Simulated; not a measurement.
Gas-phase electronic energies from the program, PBE0-D4/def2-TZVP geometries. CBS: MP2 limit from def2 TZ/QZ plus the TZ coupled-cluster correction, frozen cores. This one scheme is used for every species. DFT in def2-TZVPP. B3LYP here is the variant with VWN-RPA as its local correlation; programs differ in this. HSE06 is defined as in plane-wave codes. Open shells (•) are unrestricted, without spin–orbit coupling. Each species was taken in one conformer, which may not be the lowest.

Consider the hydrogen abstraction from the O–H bond: `CCO` + `F[C](F)F`• → `CC[O]`• + `FC(F)F`.

```json
{"level": "LDA (SPW92)", "ΔE (kJ/mol)": "7.6", "difference from CCSD(T)/CBS": "8.4"}
{"level": "PBE-D4", "ΔE (kJ/mol)": "-3.3", "difference from CCSD(T)/CBS": "-2.5"}
{"level": "revPBE-D4", "ΔE (kJ/mol)": "-5.5", "difference from CCSD(T)/CBS": "-4.7"}
{"level": "r2SCAN-D4", "ΔE (kJ/mol)": "-6.0", "difference from CCSD(T)/CBS": "-5.2"}
{"level": "B97M-V", "ΔE (kJ/mol)": "-20.4", "difference from CCSD(T)/CBS": "-19.6"}
{"level": "PBE0-D4", "ΔE (kJ/mol)": "-7.0", "difference from CCSD(T)/CBS": "-6.2"}
{"level": "B3LYP-D4", "ΔE (kJ/mol)": "-11.2", "difference from CCSD(T)/CBS": "-10.4"}
{"level": "r2SCAN0-D4", "ΔE (kJ/mol)": "-8.9", "difference from CCSD(T)/CBS": "-8.1"}
{"level": "BHLYP-D4", "ΔE (kJ/mol)": "-21.8", "difference from CCSD(T)/CBS": "-21.0"}
{"level": "ωB97X-V", "ΔE (kJ/mol)": "-11.8", "difference from CCSD(T)/CBS": "-11.0"}
{"level": "ωB97M-V", "ΔE (kJ/mol)": "-12.5", "difference from CCSD(T)/CBS": "-11.7"}
{"level": "B2PLYP", "ΔE (kJ/mol)": "-4.4", "difference from CCSD(T)/CBS": "-3.6"}
{"level": "PBE-QIDH", "ΔE (kJ/mol)": "-1.9", "difference from CCSD(T)/CBS": "-1.1"}
{"level": "PBE", "ΔE (kJ/mol)": "-3.8", "difference from CCSD(T)/CBS": "-3.0"}
{"level": "revPBE", "ΔE (kJ/mol)": "-6.7", "difference from CCSD(T)/CBS": "-5.9"}
{"level": "BLYP", "ΔE (kJ/mol)": "-10.2", "difference from CCSD(T)/CBS": "-9.4"}
{"level": "r2SCAN", "ΔE (kJ/mol)": "-6.2", "difference from CCSD(T)/CBS": "-5.4"}
{"level": "PBE0", "ΔE (kJ/mol)": "-7.4", "difference from CCSD(T)/CBS": "-6.6"}
{"level": "B3LYP", "ΔE (kJ/mol)": "-11.9", "difference from CCSD(T)/CBS": "-11.1"}
{"level": "r2SCANh", "ΔE (kJ/mol)": "-7.0", "difference from CCSD(T)/CBS": "-6.2"}
{"level": "r2SCAN0", "ΔE (kJ/mol)": "-9.0", "difference from CCSD(T)/CBS": "-8.2"}
{"level": "HSE06", "ΔE (kJ/mol)": "-7.2", "difference from CCSD(T)/CBS": "-6.4"}
{"level": "CAM-B3LYP", "ΔE (kJ/mol)": "-9.4", "difference from CCSD(T)/CBS": "-8.6"}
{"level": "LC-ωPBE", "ΔE (kJ/mol)": "-0.2", "difference from CCSD(T)/CBS": "0.6"}
{"level": "RPA@PBE/def2-TZVPP", "ΔE (kJ/mol)": "-12.5", "difference from CCSD(T)/CBS": "-11.7"}
{"level": "HF/def2-SVP", "ΔE (kJ/mol)": "-50.9", "difference from CCSD(T)/CBS": "-50.1"}
{"level": "MP2/def2-SVP", "ΔE (kJ/mol)": "10.8", "difference from CCSD(T)/CBS": "11.6"}
{"level": "CCSD/def2-SVP", "ΔE (kJ/mol)": "-14.0", "difference from CCSD(T)/CBS": "-13.2"}
{"level": "CCSD(T)/def2-SVP", "ΔE (kJ/mol)": "-11.8", "difference from CCSD(T)/CBS": "-11.0"}
{"level": "HF/def2-TZVPP", "ΔE (kJ/mol)": "-44.8", "difference from CCSD(T)/CBS": "-44.0"}
{"level": "MP2/def2-TZVPP", "ΔE (kJ/mol)": "19.9", "difference from CCSD(T)/CBS": "20.7"}
{"level": "SCS-MP2/def2-TZVPP", "ΔE (kJ/mol)": "6.2", "difference from CCSD(T)/CBS": "7.0"}
{"level": "CCSD/def2-TZVPP", "ΔE (kJ/mol)": "-10.0", "difference from CCSD(T)/CBS": "-9.2"}
{"level": "CCSD(T)/def2-TZVPP", "ΔE (kJ/mol)": "-6.0", "difference from CCSD(T)/CBS": "-5.2"}
{"level": "HF/def2-QZVPP", "ΔE (kJ/mol)": "-43.6", "difference from CCSD(T)/CBS": "-42.8"}
{"level": "MP2/def2-QZVPP", "ΔE (kJ/mol)": "23.2", "difference from CCSD(T)/CBS": "24.0"}
{"level": "SCS-MP2/def2-QZVPP", "ΔE (kJ/mol)": "9.4", "difference from CCSD(T)/CBS": "10.2"}
{"level": "HF/CBS(def2)", "ΔE (kJ/mol)": "-43.5", "difference from CCSD(T)/CBS": "-42.7"}
{"level": "MP2/CBS(def2)", "ΔE (kJ/mol)": "25.1", "difference from CCSD(T)/CBS": "25.9"}
{"level": "CCSD/CBS(def2)", "ΔE (kJ/mol)": "-4.8", "difference from CCSD(T)/CBS": "-4.0"}
{"level": "CCSD(T)/CBS", "ΔE (kJ/mol)": "-0.8", "difference from CCSD(T)/CBS": "0"}
```

Question: What do rigid-rotor, harmonic-oscillator terms from PBE0-D4/def2-TZVP frequencies (298.15 K, 1 bar) make of the CCSD(T)/CBS value? (Estimate.)

Answer: the program gave: ΔZPE = -7.2 kJ/mol, ΔH = -7.1 kJ/mol, ΔS = 10 J/(mol·K), ΔG = -10.1 kJ/mol. Open shells count their whole term as degenerate.

Largest T1 diagnostic among the species: 0.018.

Leaving LDA and LC-ωPBE aside and taking each functional with its dispersion term where it has one, the values spread over 19.9 kJ/mol, from BHLYP-D4 to PBE-QIDH. LDA lies +11.3 kJ/mol from PBE without D4. From PBE to PBE0 (25 % exact exchange), in def2-TZVPP and without D4, ΔE moves by −3.6 kJ/mol. At CCSD(T), def2-SVP lies −11.0 kJ/mol from the extrapolated value and def2-TZVPP −5.2 kJ/mol.

CCSD(T)/CBS has its own doubt, a few kJ/mol and more with outer-core shells, so smaller differences from it don't rank the levels.

Wall-clock times of runs on species here (4 to 9 atoms): LC-wPBE/def2-TZVPP single point, 0.7 s on 4 threads; PBE-D4/def2-TZVPP single point (4 runs), 0.65 to 6 s each on 2 to 4 threads; B3LYP-D4/def2-TZVPP single point (4 runs), 0.85 to 13 s each on 2 to 4 threads; B97M-V/def2-TZVPP single point (4 runs), 2.5 to 23 s each on 2 to 4 threads; MP2/def2-QZVPP single point (3 runs), 6.5 to 39 s each on 2 threads; CCSD(T)/def2-QZVPP single point, 44 s on 4 threads. The processor was Arm Neoverse V2 (where recorded). Some hosts were shared, so the times are rough. The program was a development build.
